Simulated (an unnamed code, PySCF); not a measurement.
Molecule: CH$_{3}$N, net charge 0, singlet state. 
Structure (B3LYP-D3(BJ)/def2-TZVP (unnamed code) minimum search):
```
C
N 1 1.2631
H 2 1.0217 1 111.31
H 1 1.0903 2 118.89 3 -180.00
H 1 1.0949 4 116.21 2 -180.00
```

PBE beside other levels, property by property. Correlated levels leave the core frozen unless marked. UHF or UKS for open shells. No spin-orbit coupling. No relativistic terms. CBS marks a two-point X^-3 extrapolation of the correlation energy; Hartree-Fock from the larger set. Rows marked 298 K are enthalpies with B3LYP-D3(BJ) harmonic zero-point and thermal terms from PySCF. Enthalpies of formation rest on the atoms' values in the G2/97 table (older ones for B and Si), with no core term in the frozen-core levels. Vertical energies are electronic, to the SCF solution reached for that spin. The coupled-cluster column (unnamed code) is a level with limits of its own: (a) CCSD(T)/CBS(cc-pVTZ,cc-pVQZ); (b) CCSD(T)/CBS(def2-TZVPPD,def2-QZVPPD).

```csv
property,CAM-B3LYP/def2-TZVPD (unnamed code),wB97X-V/def2-TZVPD (unnamed code),B2PLYP/def2-TZVPD (unnamed code),coupled cluster,measured
vertical triplet-singlet gap (eV),4.30,4.44,4.48,4.64 (b),-
"proton affinity at N, enthalpy at 298 K, to C=[NH2+] (kcal/mol)",206.8,208.9,206.6,207.7 (a),-
enthalpy of formation at 298 K by atomisation (kcal/mol),19.2,21.2,25.3,22.7 (b),21.2
```

Measured values: Active Thermochemical Tables 1.112 (ions: stationary electron), as tabulated in the package chemicals; they hold spin-orbit effects, which all levels lack, and core correlation, which the frozen-core levels lack.

What does PBE/def2-TZVPD (unnamed code) give for each property, and on which side of the measured value, or else of coupled cluster, does it fall?


- vertical triplet-singlet gap: PBE lies 0.40 eV below coupled cluster; PBE gives 4.24 eV.
- proton affinity at N, enthalpy at 298 K, to C=[NH2+]: PBE lies 1.9 kcal/mol below coupled cluster; PBE gives 205.8 kcal/mol.
- enthalpy of formation at 298 K by atomisation: PBE lies 12.1 kcal/mol below the measured value; PBE gives 9.1 kcal/mol.
